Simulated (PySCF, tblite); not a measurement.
# HNO: changes of charge

What do calculations give for the changes of charge of HNO (`N=O`)?

Programs: tblite 0.8.0 and PySCF 2.14.0, with routines of our own; each step states its level. All values are computed. Atoms count from 0.

## 1. The system as given

3 atoms, charge 0, multiplicity 1; geometry from: start built from the parent or by distance geometry.

## 2. Geometry optimisation with GFN2-xTB

Job settings and geometry (Å):

```
{"job": {"kind": "relax", "xc": "GFN2-xTB", "basis": "xTB"}, "charge": 0, "multiplicity": 1}
N     -0.050000     0.367600    -0.005300
O      0.974600    -0.158700    -0.023000
H     -0.901600    -0.214000     0.003200
```

The run is started by

```bash
> OMP_NUM_THREADS=1 python redox_run.py task.json out
```

One launch serves the whole session: the jobs run in the order shown.

Log:

```text
step      E/eV     max force
  0    -199.92733    4.962
  1    -199.86071    4.949
  2    -200.07173    1.249
  3    -200.08177    0.472
  4    -200.08337    0.129
  5    -200.08403    0.089
  6    -200.08422    0.032
  7    -200.08423    0.005
```

The steps of the relaxation: (the energy doesn't fall at every step)

```csv
step,energy from step 0 (eV),largest force (eV/Å)
0,0.0000,4.9620
1,0.0666,4.9494
2,-0.1444,1.2492
3,-0.1544,0.4725
4,-0.1560,0.1288
5,-0.1567,0.0894
6,-0.1569,0.0322
7,-0.1569,0.0050
```

Distances of close pairs at the start and the end, largest changes first:

```csv
bond,before (Å),after (Å),change (Å)
N0–O1,1.152,1.201,+0.049
N0–H2,1.031,1.062,+0.031
```

The end geometry stands in the next job.

## 3. Infrared spectrum with GFN2-xTB

Job settings and geometry (Å):

```
{"job": {"kind": "ir", "xc": "GFN2-xTB", "basis": "xTB"}, "charge": 0, "multiplicity": 1}
N     -0.060323     0.414156    -0.004850
O      0.982241    -0.181909    -0.023267
H     -0.898957    -0.237323     0.003010
```

Log:

```text
mode    cm-1     km/mol
  1    1466.4     30.45
  2    1662.6     64.56
  3    2738.3    102.07
ZPE 35.094  H(298)-E 45.031  G(298)-E -20.712 kJ/mol  S 220.50 J/(mol K)
```

The strongest bands and the atoms that carry them (share of the mass-weighted mode):

| cm⁻¹ | km/mol | atoms |
| --- | --- | --- |
| 1466 | 30.4 | H2 84 % |
| 1663 | 64.6 | N0 55 %, O1 45 % |
| 2738 | 102.1 | H2 94 % |

## 4. Relaxing the molecule at PBE0-D3(BJ)/ma-def2-SVP

Job settings and geometry (Å):

```
{"job": {"xc": "PBE0", "basis": "ma-def2-SVP", "d3": "d3bj", "grid": 1, "kind": "geom"}, "charge": 0, "multiplicity": 1}
N     -0.060323     0.414156    -0.004850
O      0.982241    -0.181909    -0.023267
H     -0.898957    -0.237323     0.003010
```

Log:

```text
step   0  E = -130.23621435  max force = 0.024802
step   1  E = -130.23699157  max force = 0.005069
step   2  E = -130.23698942  max force = 0.003007
step   3  E = -130.23703984  max force = 0.000276
step   4  E = -130.23703995  max force = 0.000110
optimisation converged
```

Run time: 1.2 s. Hardware: 1 thread of Intel Xeon 6975P-C, shared host.

Along the way:

```csv
step,energy from step 0 (eV),largest force component (eV/Å)
0,0.0000,1.2754
1,-0.0211,0.2607
2,-0.0211,0.1546
3,-0.0225,0.0142
4,-0.0225,0.0057
```

Distances of close pairs at the start and the end, largest changes first:

```csv
bond,before (Å),after (Å),change (Å)
N0–O1,1.201,1.189,-0.012
N0–H2,1.062,1.066,+0.004
```

The next job starts from the end point, and lists it.

```csv
at the end point,value
point group (found at 0.08 Å tolerance),Cs
"rotational constants (GHz, main isotopes)","561.4, 43.581, 40.442"
dipole moment (D),1.82
```

## 5. Harmonic vibrations (HNO): PBE0-D3(BJ)/ma-def2-SVP

Job settings and geometry (Å):

```
{"job": {"xc": "PBE0", "basis": "ma-def2-SVP", "d3": "d3bj", "grid": 2, "kind": "hessian"}, "charge": 0, "multiplicity": 1}
N      0.312094     0.311616    -0.015220
O     -0.868372     0.393789    -0.135934
H      0.579165    -0.710483     0.126039
```

Log:

```text
coarse grid: 2768 points
cycle   1  E = -130.1544672731  dE =  2.641e-01  |g| = 5.612e-01  |ddm| = 1.886e+00
cycle   2  E = -129.9149063356  dE =  2.396e-01  |g| = 1.256e+00  |ddm| = 1.182e+00
cycle   3  E = -130.2173121005  dE = -3.024e-01  |g| = 4.356e-02  |ddm| = 7.873e-01
cycle   4  E = -130.2176237529  dE = -3.117e-04  |g| = 1.049e-02  |ddm| = 3.704e-02
cycle   5  E = -130.2176407343  dE = -1.698e-05  |g| = 3.689e-03  |ddm| = 9.946e-03
cycle   6  E = -130.2176436831  dE = -2.949e-06  |g| = 8.278e-04  |ddm| = 3.861e-03
final grid: 27576 points
cycle   7  E = -130.2370218989  dE =  1.221e-05  |g| = 1.172e-02  |ddm| = 1.487e-02
cycle   8  E = -130.2369134692  dE =  1.084e-04  |g| = 2.681e-02  |ddm| = 2.152e-02
cycle   9  E = -130.2370474277  dE = -1.340e-04  |g| = 1.995e-04  |ddm| = 1.539e-02
cycle  10  E = -130.2370474364  dE = -8.683e-09  |g| = 1.077e-04  |ddm| = 3.599e-04
cycle  11  E = -130.2370474389  dE = -2.470e-09  |g| = 2.911e-05  |ddm| = 1.218e-04
cycle  12  E = -130.2370474391  dE = -2.159e-10  |g| = 2.747e-06  |ddm| = 3.600e-05
cycle  13  E = -130.2370474391  dE = -1.640e-11  |g| = 1.193e-06  |ddm| = 1.558e-05
converged SCF energy = -130.2370474391

mode    cm-1
  1    1569.5
  2    1778.8
  3    2934.2
ZPE 37.578  H(298)-E 47.507  G(298)-E -18.237 kJ/mol  S 220.51 J/(mol K)
```

Wall time 2.8 s (1 thread of Intel Xeon 6975P-C, shared host).

Zero-point energy 37.58 kJ/mol (xTB gave 35.09).

## 6. Single point (HNO): wB97X-D3(BJ)/ma-def2-TZVP

Geometry: PBE0-D3(BJ)/ma-def2-SVP.

Job settings and geometry (Å):

```
{"job": {"kind": "sp", "xc": "wB97X", "basis": "ma-def2-TZVP", "d3": "d3bj", "grid": 2}, "charge": 0, "multiplicity": 1}
N      0.312094     0.311616    -0.015220
O     -0.868372     0.393789    -0.135934
H      0.579165    -0.710483     0.126039
```

Log:

```text
coarse grid: 2768 points
cycle   1  E = -130.4736427007  dE =  2.037e-01  |g| = 6.483e-01  |ddm| = 1.408e+00
cycle   2  E = -130.3966628836  dE =  7.698e-02  |g| = 9.826e-01  |ddm| = 7.029e-01
cycle   3  E = -130.5549331059  dE = -1.583e-01  |g| = 4.559e-02  |ddm| = 3.964e-01
cycle   4  E = -130.5552739048  dE = -3.408e-04  |g| = 1.572e-02  |ddm| = 3.494e-02
cycle   5  E = -130.5553320828  dE = -5.818e-05  |g| = 5.053e-03  |ddm| = 1.442e-02
cycle   6  E = -130.5553400349  dE = -7.952e-06  |g| = 1.478e-03  |ddm| = 5.666e-03
final grid: 27576 points
cycle   7  E = -130.5542300802  dE = -1.271e-05  |g| = 6.166e-03  |ddm| = 1.173e-02
cycle   8  E = -130.5542230272  dE =  7.053e-06  |g| = 9.202e-03  |ddm| = 5.754e-03
cycle   9  E = -130.5542363911  dE = -1.336e-05  |g| = 2.672e-04  |ddm| = 3.597e-03
cycle  10  E = -130.5542364188  dE = -2.774e-08  |g| = 1.840e-04  |ddm| = 4.526e-04
cycle  11  E = -130.5542364282  dE = -9.325e-09  |g| = 4.818e-05  |ddm| = 1.968e-04
converged SCF energy = -130.5542364282
```

Run time: 0.41 s. Hardware: 1 thread of Intel Xeon 6975P-C, shared host.

## 7. Single point (HNO− (doublet)): wB97X-D3(BJ)/ma-def2-TZVP

Geometry: PBE0-D3(BJ)/ma-def2-SVP, that of another charge or spin state.

Job settings and geometry (Å):

```
{"job": {"kind": "sp", "xc": "wB97X", "basis": "ma-def2-TZVP", "d3": "d3bj", "grid": 2}, "charge": -1, "multiplicity": 2}
N      0.312094     0.311616    -0.015220
O     -0.868372     0.393789    -0.135934
H      0.579165    -0.710483     0.126039
```

Log:

```text
final grid: 27576 points
cycle   1  E = -130.4949635504  dE = -4.118e-03  |g| = 3.883e-01  |ddm| = 1.122e+00
cycle   2  E = -130.4982943037  dE = -3.331e-03  |g| = 3.932e-01  |ddm| = 8.851e-01
cycle   3  E = -130.5542789635  dE = -5.598e-02  |g| = 2.153e-02  |ddm| = 3.457e-01
cycle   4  E = -130.5545315276  dE = -2.526e-04  |g| = 1.288e-02  |ddm| = 4.429e-02
cycle   5  E = -130.5546631940  dE = -1.317e-04  |g| = 3.710e-03  |ddm| = 3.951e-02
cycle   6  E = -130.5547315527  dE = -6.836e-05  |g| = 1.292e-03  |ddm| = 5.525e-02
cycle   7  E = -130.5547403093  dE = -8.757e-06  |g| = 5.673e-04  |ddm| = 1.834e-02
cycle   8  E = -130.5547419532  dE = -1.644e-06  |g| = 2.416e-04  |ddm| = 7.321e-03
cycle   9  E = -130.5547422745  dE = -3.213e-07  |g| = 8.083e-05  |ddm| = 3.679e-03
cycle  10  E = -130.5547423006  dE = -2.607e-08  |g| = 2.452e-05  |ddm| = 1.340e-03
cycle  11  E = -130.5547423023  dE = -1.758e-09  |g| = 9.374e-06  |ddm| = 3.661e-04
converged SCF energy = -130.5547423023
```

Wall time 0.89 s (1 thread of Intel Xeon 6975P-C, shared host).

## 8. Optimising the geometry with GFN2-xTB

This step treats HNO− (doublet), labelled `[NH][O-]` (the label fixes atoms and charge, not where charge and spin sit).

Job settings and geometry (Å):

```
{"job": {"kind": "relax", "xc": "GFN2-xTB", "basis": "xTB"}, "charge": -1, "multiplicity": 2}
N      0.328300     0.305500    -0.020500
O     -0.879100     0.402400    -0.158900
H      0.596600    -0.718100     0.129200
```

Log:

```text
step      E/eV     max force
  0    -204.97000    8.110
  1    -205.20325    3.472
  2    -205.37725    1.421
  3    -205.39961    0.607
  4    -205.40324    0.072
  5    -205.40330    0.022
  6    -205.40332    0.017
  7    -205.40333    0.009
```

The steps of the relaxation:

| step | energy from step 0 (eV) | largest force (eV/Å) |
| --- | --- | --- |
| 0 | 0.0000 | 8.1104 |
| 1 | -0.2332 | 3.4716 |
| 2 | -0.4073 | 1.4207 |
| 3 | -0.4296 | 0.6072 |
| 4 | -0.4332 | 0.0718 |
| 5 | -0.4333 | 0.0221 |
| 6 | -0.4333 | 0.0175 |
| 7 | -0.4333 | 0.0093 |

Distances of close pairs at the start and the end, largest changes first:

| bond | before (Å) | after (Å) | change (Å) |
| --- | --- | --- | --- |
| N0–O1 | 1.219 | 1.341 | +0.122 |
| N0–H2 | 1.069 | 1.061 | -0.008 |

The final coordinates are the input of the step that follows.

## 9. Harmonic vibrations with GFN2-xTB

Job settings and geometry (Å):

```
{"job": {"kind": "ir", "xc": "GFN2-xTB", "basis": "xTB"}, "charge": -1, "multiplicity": 2}
N      0.385615     0.303600    -0.014255
O     -0.942810     0.411062    -0.166670
H      0.603044    -0.724815     0.130703
```

Log:

```text
mode    cm-1     km/mol
  1    1262.6     58.01
  2    1405.9      0.84
  3    2656.1    487.35
ZPE 31.848  H(298)-E 41.817  G(298)-E -26.271 kJ/mol  S 228.37 J/(mol K)
```

The strongest bands and the atoms that carry them (share of the mass-weighted mode):

```
cm⁻¹  km/mol             atoms
1263    58.0  N0 54 %, O1 45 %
1406     0.8           H2 87 %
2656   487.4           H2 93 %
```

## 10. Geometry optimisation at PBE0-D3(BJ)/ma-def2-SVP

This step treats HNO− (doublet), labelled `[NH][O-]` (the label fixes atoms and charge, not where charge and spin sit).

Job settings and geometry (Å):

```
{"job": {"xc": "PBE0", "basis": "ma-def2-SVP", "d3": "d3bj", "grid": 1, "kind": "geom"}, "charge": -1, "multiplicity": 2}
N      0.385615     0.303600    -0.014255
O     -0.942810     0.411062    -0.166670
H      0.603044    -0.724815     0.130703
```

Log:

```text
step   0  E = -130.25557513  max force = 0.026978
step   1  E = -130.24718765  max force = 0.049229
step   2  E = -130.25443742  max force = 0.024841
step   3  E = -130.25643934  max force = 0.004502
step   4  E = -130.25646705  max force = 0.000899
step   5  E = -130.25646839  max force = 0.000134
optimisation converged
```

Run time: 1.8 s. Hardware: 1 thread of Intel Xeon 6975P-C, shared host.

Step by step: (the energy doesn't fall at every step)

| step | energy from step 0 (eV) | largest force component (eV/Å) |
| --- | --- | --- |
| 0 | 0.0000 | 1.3873 |
| 1 | 0.2282 | 2.5315 |
| 2 | 0.0310 | 1.2774 |
| 3 | -0.0235 | 0.2315 |
| 4 | -0.0243 | 0.0462 |
| 5 | -0.0243 | 0.0069 |

Distances of close pairs at the start and the end, largest changes first:

```
 bond  before (Å)  after (Å)  change (Å)
N0–O1       1.341      1.309      -0.032
N0–H2       1.061      1.057      -0.004
```

The final coordinates are the input of the step that follows.

```
                         at the end point                  value
  point group (found at 0.08 Å tolerance)                     Cs
rotational constants (GHz, main isotopes)  548.8, 36.456, 34.186
                                     ⟨S²⟩                  0.756
```

## 11. Harmonic vibrations (HNO− (doublet), [NH][O-]): PBE0-D3(BJ)/ma-def2-SVP

Job settings and geometry (Å):

```
{"job": {"xc": "PBE0", "basis": "ma-def2-SVP", "d3": "d3bj", "grid": 2, "kind": "hessian"}, "charge": -1, "multiplicity": 2}
N     -0.352234    -0.303753    -0.018773
O      0.942020    -0.431784     0.132940
H     -0.543906     0.725308    -0.164149
```

Log:

```text
coarse grid: 2768 points
cycle   1  E = -130.1270977197  dE =  6.150e-02  |g| = 4.789e-01  |ddm| = 1.299e+00
cycle   2  E = -129.7639066422  dE =  3.632e-01  |g| = 1.040e+00  |ddm| = 3.412e+00
cycle   3  E = -130.2341305600  dE = -4.702e-01  |g| = 7.086e-02  |ddm| = 2.971e+00
cycle   4  E = -130.2347007418  dE = -5.702e-04  |g| = 6.673e-02  |ddm| = 1.388e-01
cycle   5  E = -130.2366436802  dE = -1.943e-03  |g| = 1.000e-02  |ddm| = 7.047e-02
cycle   6  E = -130.2367096534  dE = -6.597e-05  |g| = 4.123e-03  |ddm| = 2.707e-02
cycle   7  E = -130.2367257395  dE = -1.609e-05  |g| = 6.497e-04  |ddm| = 1.556e-02
cycle   8  E = -130.2367264348  dE = -6.954e-07  |g| = 1.567e-04  |ddm| = 2.112e-03
final grid: 27576 points
cycle   9  E = -130.2564699892  dE =  3.259e-06  |g| = 5.871e-03  |ddm| = 9.318e-03
cycle  10  E = -130.2564252226  dE =  4.477e-05  |g| = 1.235e-02  |ddm| = 1.129e-02
cycle  11  E = -130.2564835919  dE = -5.837e-05  |g| = 2.389e-04  |ddm| = 7.908e-03
cycle  12  E = -130.2564836226  dE = -3.064e-08  |g| = 1.895e-04  |ddm| = 4.963e-04
cycle  13  E = -130.2564836442  dE = -2.163e-08  |g| = 7.182e-05  |ddm| = 2.798e-04
cycle  14  E = -130.2564836494  dE = -5.150e-09  |g| = 9.219e-06  |ddm| = 1.821e-04
cycle  15  E = -130.2564836495  dE = -1.799e-10  |g| = 2.732e-06  |ddm| = 3.769e-05
cycle  16  E = -130.2564836496  dE = -1.421e-11  |g| = 8.243e-07  |ddm| = 1.471e-05
converged SCF energy = -130.2564836496

mode    cm-1
  1    1255.1
  2    1443.4
  3    2914.9
ZPE 33.575  H(298)-E 43.543  G(298)-E -24.422 kJ/mol  S 227.96 J/(mol K)
```

Run time: 5.5 s. Hardware: 1 thread of Intel Xeon 6975P-C, shared host; peak memory 0.49 GiB.

Zero-point energy 33.58 kJ/mol (xTB gave 31.85).

(Continued in part 2 of 2.)
